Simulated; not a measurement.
Job for the program: R-CCSD(T)/aug-cc-pV(D+d)Z on CH4O (SMILES CO) with ghost functions, monomers drawn apart or pushed together. Files ending in .json are basis or fitting sets from the Basis Set Exchange.

Input:
```yaml
crystal:
  periodic: [false, false, false]
  atoms:
    - {symbol: C, position_ang: [0.44878258, -0.09712023, 3.64960534]}
    - {symbol: O, position_ang: [0.68185359, 0.15064017, 2.24415036]}
    - {symbol: H, position_ang: [1.39531300, -0.05605955, 4.18556850]}
    - {symbol: H, position_ang: [0.03162292, -1.09830794, 3.71093071]}
    - {symbol: H, position_ang: [-0.26188358, 0.62547792, 4.04908780]}
    - {symbol: H, position_ang: [1.12339615, 0.99759697, 2.10800949]}
basis:
  gaussian:
    orbitals: aug-cc-pV_D+d_Z.json
    ghost_atoms:
      - {symbol: Al, position_ang: [-0.93399048, -0.20950248, 0.66319500]}
      - {symbol: H, position_ang: [-1.00403283, -1.79703820, 0.73833161]}
      - {symbol: H, position_ang: [-0.19991915, 0.49795950, -0.56239399]}
      - {symbol: H, position_ang: [-2.12697173, 0.59237235, 1.36059115]}
magnetization: {spin_polarized: false}
correlation: {method: ccsd_t, electrons: outside_noble_gas}
scf: {lower_state_search: off}
```

It printed:

```
WARN dft: RAYON_NUM_THREADS=1 ignored (pool sized by the plan → 1); use --threads N
Functional definition: HF
these checks for a lower state are left out or cut short: stability, starts, cluster_reference, orbital_swaps, neighbouring_geometries, increment
integrals: 0.31 GiB planned
1224 factors; integrals over basis functions are off by at most 8.1e-4 eV
mean field: 0.30 GiB planned
mean field evaluation 1: about -3129.0177 eV, gradient 3.0e1 eV
mean field evaluation 2: about -3129.0178 eV, gradient 3.0e1 eV
mean field evaluation 4: about -3130.9362 eV, gradient 2.7e0 eV
mean field evaluation 8: about -3130.9577 eV, gradient 1.0e-4 eV
mean field -3130.95771948 eV, -115.0605739514 hartree, gradient 1.1e-6 eV, S^2 0.000000; 0 other end points of the search recorded, 0 dependent functions left out
2 core orbitals not correlated
reference -3130.95771948 eV, -115.0605739514 hartree; 7, 7 occupied and 132, 132 virtual orbitals, 1224 factors
second order -9.83197515 eV of doubles, -0.00000000 eV of singles
coupled cluster: 1.06 GiB planned
cycle   1  -10.15619785 eV  change   -3.2e-1 eV  update   6.8e-2
cycle   2  -10.40176581 eV  change   -2.5e-1 eV  update   1.9e-2
cycle   3  -10.46520752 eV  change   -6.3e-2 eV  update   9.4e-3
cycle   4  -10.46304171 eV  change    2.2e-3 eV  update   2.0e-3
cycle   5  -10.46295061 eV  change    9.1e-5 eV  update   7.6e-4
cycle   6  -10.46324388 eV  change   -2.9e-4 eV  update   2.5e-4
cycle   7  -10.46317269 eV  change    7.1e-5 eV  update   9.1e-5
cycle   8  -10.46313911 eV  change    3.4e-5 eV  update   3.2e-5
cycle   9  -10.46314157 eV  change   -2.5e-6 eV  update   1.2e-5
perturbative correction -0.28949613 eV, -0.0106387867 hartree
Total energy: -3141.71035718 eV, -115.4557260987 hartree
Checks for a lower state left out: stability, starts, cluster_reference, orbital_swaps, neighbouring_geometries, increment
```

Self-consistency was reached.

Cost: roughly 8 core-seconds.
